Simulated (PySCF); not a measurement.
An unknown gives this computed stick spectrum. Computed with TDDFT B3LYP/def2-SVPD, vertical, gas phase, core orbitals frozen in the response (PySCF). Geometries: PBE0-D3(BJ)/def2-SVP, one conformer each.

```
state  E (eV)       f
   S1    6.08   0.350
   S2    6.24  0.0008
   S3    6.57  0.0018
   S4    7.23  0.0089
   S5    7.36  0.0001
   S6    7.78   0.112
   S7    7.87  0.0004
   S8    7.93   0.014
   S9    8.11  0.0041
  S10    8.24  0.0019
```

Triplets computed (Tamm–Dancoff): 3.69, 5.85, 6.22, 6.38 eV.

Problem. Which candidate is it? All have the formula C4H5N.
A. `N#C/C=C\C`
B. `C#C/C=N/C`
C. `N#CC1CC1`

Solution. A. Its S1 lies at 6.08 eV; the nearest of the others has S1 at 6.95 eV. S1 is HOMO→LUMO (90%). Löwdin shares by element: HOMO carbon 65% or more, nitrogen 20%; LUMO carbon 68% or more, nitrogen 16% (atoms not listed hold the other 16%). At the same level the other candidates give, for their lowest levels:
- `N#CC1CC1`: 6.95 eV (f 0.002); 7.45 eV (f 0.024); 7.72 eV (f 0.004); 7.95 eV (f 0.008); 8.24 eV (f 0.083); T1 6.07 eV; HOMO -8.37, LUMO -0.04 eV
- `C#C/C=N/C`: 4.40 eV (f 0.001); 5.07 eV (f 0.000); 5.57 eV (f 0.274); 6.41 eV (f 0.000); 6.81 eV (f 0.018); T1 3.63 eV; HOMO -7.45, LUMO -1.61 eV

Time and hardware: 3 timed runs behind this (TDDFT B3LYP/def2-SVPD; inputs of 10 atoms) took 19 to 65 s of wall time each, on one thread of AMD EPYC 9R45 or Intel Xeon 6975P-C (where recorded). Some hosts were shared with other jobs, which can slow a run.
